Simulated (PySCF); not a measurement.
Highest orbital energy against ionisation energy along the halogens

Calculated with PySCF 2.14, no spin-orbit coupling. Each cell gives −ε(HOMO) / ΔSCF in eV; NIST values include spin-orbit coupling, (s) semi-empirical, (t) theoretical.

```
                              species              UHF              LDA              PBE             PBE0           r2SCAN  NIST (lowest levels)
   F (aug-cc-pCVTZ-DK, spin-free X2C)  18.499 / 15.656  10.368 / 17.962  10.300 / 17.657  12.563 / 17.447  10.795 / 17.551                17.423
  Cl (aug-cc-pCVTZ-DK, spin-free X2C)  13.073 / 11.752   8.199 / 13.191   8.121 / 12.963   9.590 / 12.944   8.452 / 12.991                12.968
 I (aug-cc-pwCVTZ-DK3, spin-free X2C)   10.424 / 9.543   6.885 / 10.807   6.734 / 10.515   7.882 / 10.537   7.009 / 10.538                10.451
At (aug-cc-pwCVTZ-DK3, spin-free X2C)    9.789 / 8.980   6.539 / 10.272    6.358 / 9.956    7.434 / 9.968    6.605 / 9.927                 9.318
```

How far is −ε(HOMO) from ΔSCF on average for each method, and why?

UHF 1.46 eV; LDA -5.06 eV; PBE -4.89 eV; PBE0 -3.36 eV; r2SCAN -4.54 eV. Hartree-Fock orbital energies lack relaxation and so exceed the ΔSCF value; semilocal functionals have convex E(N) from self-interaction, so their HOMO lies far too high; exact exchange moves hybrids part of the way back.
